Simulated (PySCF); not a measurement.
acetic acid (C2H4O2), SMILES CC(=O)O. Atoms are numbered in the order given.

```xyz
8

C      0.1104     1.3881     0.0000
C     -0.1217    -0.0928     0.0000
O      1.0340    -0.7765     0.0000
O     -1.1928    -0.6378     0.0000
H     -0.8514     1.9116     0.0000
H      0.6983     1.6735     0.8846
H      0.6983     1.6735    -0.8846
H      0.7927    -1.7156     0.0000
```

Geometry optimised at PBE0-D3(BJ)/def2-SVP. The values are those of a single conformer.

These are PBE/def2-TZVPD (PySCF) values and carry that method's errors.

Mulliken values depend strongly on the basis, most of all with diffuse functions as here. ESP charges are fitted to the potential on shells at 1.4 to 2.0 van der Waals radii. Atomic charges (e):

```json
[
 {"atom": "C1", "Mulliken": "-0.52", "meta-Löwdin": "-0.40", "ESP fit": "-0.56", "IAO": "-0.49"},
 {"atom": "C2", "Mulliken": "0.42", "meta-Löwdin": "0.50", "ESP fit": "0.76", "IAO": "(withheld)"},
 {"atom": "O3", "Mulliken": "-0.34", "meta-Löwdin": "-0.45", "ESP fit": "-0.55", "IAO": "-0.48"},
 {"atom": "O4", "Mulliken": "-0.42", "meta-Löwdin": "-0.44", "ESP fit": "-0.55", "IAO": "(withheld)"},
 {"atom": "H5", "Mulliken": "0.19", "meta-Löwdin": "0.14", "ESP fit": "0.17", "IAO": "0.18"},
 {"atom": "H6", "Mulliken": "0.19", "meta-Löwdin": "0.15", "ESP fit": "0.17", "IAO": "0.18"},
 {"atom": "H7", "Mulliken": "0.19", "meta-Löwdin": "0.15", "ESP fit": "0.17", "IAO": "0.18"},
 {"atom": "H8", "Mulliken": "0.29", "meta-Löwdin": "0.35", "ESP fit": "0.39", "IAO": "(withheld)"}
]
```

**Question.** Fill in the missing entries. (Estimate from the structure and the level; the computed values follow.)

**Answer.** 
- C2, IAO: 0.51
- O4, IAO: -0.45
- H8, IAO: 0.37
